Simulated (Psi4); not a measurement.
# r2SCAN/def2-QZVPP (density fitting, sweep point 6) run of NSF3 (thiazyl trifluoride)

What is the vertical electron affinity of NSF3 (thiazyl trifluoride) at r2SCAN/def2-QZVPP (density fitting, sweep point 6)? 

Program for the calculation: Psi4 1.11.

## 1. The structure to begin with

The species is NSF3 (5 atoms), meant as a singlet with charge 0. As SMILES, `N#S(F)(F)F`. Geometry: relaxed at PBE0-D4/def2-TZVP.

Bond lengths: N1–S2 1.409 Å, S2–F3 1.555 Å, S2–F4 1.555 Å, S2–F5 1.555 Å. Angles: N1–S2–F3 122.6°, N1–S2–F4 122.6°, N1–S2–F5 122.6°, F3–S2–F4 93.7°, F3–S2–F5 93.7°, F4–S2–F5 93.7°.

## 2. The energy at r2SCAN/def2-QZVPP (density fitting, sweep point 6)

File f3ns.dat:

```
memory 1600 mb

molecule geom {
  0 1
  N     -0.349630    -0.004150     1.591380
  S     -0.047340    -0.000560     0.215490
  F      1.023370    -0.939300    -0.408980
  F     -1.108620    -0.317610    -0.875740
  F      0.482210     1.261610    -0.522150
  symmetry c1
}

set {
  puream               true
  scf_type             df
  dft_radial_points    99
  dft_spherical_points 590
}

energy("r2scan/def2-QZVPP")
```

The run is started by

```
$ psi4 f3ns.dat f3ns.out -n 1
```

f3ns.out (excerpt; [...] marks lines left out):

```text
[...]
  Running in c1 symmetry.
[...]
  Nuclear repulsion =  284.226728899419811
[...]
  Multiplicity = 1
[...]
  Nalpha       = 25
  Nbeta        = 25
[...]
    Number of basis functions: 298
[...]
   @DF-RKS iter   1:  -752.01196271974811    6.69835e-01   3.44597e-03 ADIIS/DIIS
[...]
   @DF-RKS iter   9:  -752.41276565607200   -1.16275e-07   1.92437e-07 DIIS
[...]
    Orbital Energies [Eh]
    ---------------------
    Doubly Occupied:
       1A    -88.808427     2A    -24.581689     3A    -24.581679
       4A    -24.581678     5A    -14.189350     6A     -8.095996
       7A     -6.040506     8A     -6.040506     9A     -6.036986
      10A     -1.329505    11A     -1.247959    12A     -1.247955
      13A     -0.935707    14A     -0.707545    15A     -0.608742
      16A     -0.608741    17A     -0.522642    18A     -0.502986
      19A     -0.502984    20A     -0.457262    21A     -0.457260
      22A     -0.440678    23A     -0.373781    24A     -0.314195
      25A     -0.314193
[...]
  @DF-RKS Final Energy:  -752.41276565607200
   => Energetics <=
    Nuclear Repulsion Energy =            284.2267288994198111
    One-Electron Energy =               -1605.2550233197089256
    Two-Electron Energy =                 632.5595824175536563
    DFT Exchange-Correlation Energy =     -63.9440536533365673
    Empirical Dispersion Energy =           0.0000000000000000
    VV10 Nonlocal Energy =                  0.0000000000000000
    Total Energy =                       -752.4127656560719970
[...]
 Multipole Moments:
 ------------------------------------------------------------------------------------
     Multipole            Electronic (a.u.)      Nuclear  (a.u.)        Total (a.u.)
 ------------------------------------------------------------------------------------
 L = 1.  Multiply by 2.5417464519 to convert [e a0] to [Debye]
 Dipole X            :          0.5208483           -0.3438495            0.1769988
 Dipole Y            :          0.0061940           -0.0040747            0.0021194
 Dipole Z            :         -2.3706938            1.5651108           -0.8055830
 Magnitude           :                                                    0.8248012
[...]
```

It took 2.3 min on 1 thread of Intel Xeon at 2.70GHz, shared host; peak memory 1.4 GiB.

## 3. The doublet anion

File calc.dat:

```
memory 1600 mb

molecule system {
  -1 2
  N     -0.349630    -0.004150     1.591380
  S     -0.047340    -0.000560     0.215490
  F      1.023370    -0.939300    -0.408980
  F     -1.108620    -0.317610    -0.875740
  F      0.482210     1.261610    -0.522150
  units angstrom
  symmetry c1
}

set {
  basis                def2-QZVPP
  reference            uks
  puream               true
  scf_type             df
  dft_radial_points    99
  dft_spherical_points 590
  maxiter              100
}

result, w = energy("r2scan", return_wfn=True)
```

The run is started by

```
$ psi4 -n 1 calc.dat calc.out
```

calc.out (excerpt; [...] marks lines left out):

```text
[...]
  Running in c1 symmetry.
[...]
  Nuclear repulsion =  284.226728899419811
[...]
  Multiplicity = 2
[...]
  Nalpha       = 26
  Nbeta        = 25
[...]
    Number of basis functions: 298
[...]
   @DF-UKS iter   1:  -751.88237847548601    7.99419e-01   3.79057e-03 DIIS/ADIIS
[...]
   @DF-UKS iter  10:  -752.36928862985303   -9.43440e-08   3.36056e-07 DIIS
[...]
   @S^2 Observed:                7.575193414E-01
[...]
    Orbital Energies [Eh]
    ---------------------
    Alpha Occupied:
       1A    -88.489902     2A    -24.306097     3A    -24.306095
       4A    -24.306080     5A    -13.905759     6A     -7.784358
       7A     -5.728806     8A     -5.728806     9A     -5.726499
      10A     -1.064885    11A     -0.986730    12A     -0.986726
      13A     -0.668914    14A     -0.452504    15A     -0.354758
      16A     -0.354755    17A     -0.268245    18A     -0.248274
      19A     -0.248272    20A     -0.203044    21A     -0.203042
      22A     -0.185016    23A     -0.127478    24A     -0.058004
      25A     -0.058003    26A      0.156425
    Alpha Virtual:
[...]
  @DF-UKS Final Energy:  -752.36928862985303
   => Energetics <=
    Nuclear Repulsion Energy =            284.2267288994198111
    One-Electron Energy =               -1618.8659792704547726
    Two-Electron Energy =                 646.5808261941397177
    DFT Exchange-Correlation Energy =     -64.3108644529578584
    Empirical Dispersion Energy =           0.0000000000000000
    VV10 Nonlocal Energy =                  0.0000000000000000
    Total Energy =                       -752.3692886298530311
[...]
 Multipole Moments:
 ------------------------------------------------------------------------------------
     Multipole            Electronic (a.u.)      Nuclear  (a.u.)        Total (a.u.)
 ------------------------------------------------------------------------------------
 L = 1.  Multiply by 2.5417464519 to convert [e a0] to [Debye]
 Dipole X            :          0.6400731           -0.3438495            0.2962236
 Dipole Y            :          0.0075405           -0.0040747            0.0034659
 Dipole Z            :         -2.9129989            1.5651108           -1.3478881
 Magnitude           :                                                    1.3800590
[...]
```

It took 3.8 min on 1 thread of Intel Xeon at 2.70GHz, shared host; peak memory 1.4 GiB.

## 4. Summary of results

Level: r2SCAN/def2-QZVPP (density fitting, sweep point 6).

```
                                         quantity          value
                       singlet NSF3: total energy  -752.41277 Eh
                      singlet NSF3: dipole moment         2.10 D
                        singlet NSF3: HOMO energy       -8.55 eV
                        singlet NSF3: LUMO energy       -2.05 eV
                      singlet NSF3: HOMO–LUMO gap        6.50 eV
                      doublet anion: total energy  -752.36929 Eh
doublet anion: HOMO energy (highest over α and β)        4.26 eV
 doublet anion: LUMO energy (lowest over α and β)        5.53 eV
                              doublet anion: ⟨S²⟩          0.758
vertical electron affinity (to the doublet anion)      -1.183 eV
```

What this shows: The anion lies 1.18 eV (27 kcal/mol) above the neutral: the electron isn't bound at this level, and such a value depends on the basis. Without diffuse functions anions come out too high. The HOMO (doublet anion) lies at positive energy, 4.26 eV, as semi-local functionals often give for anions; only total energies tell whether the electron is bound.
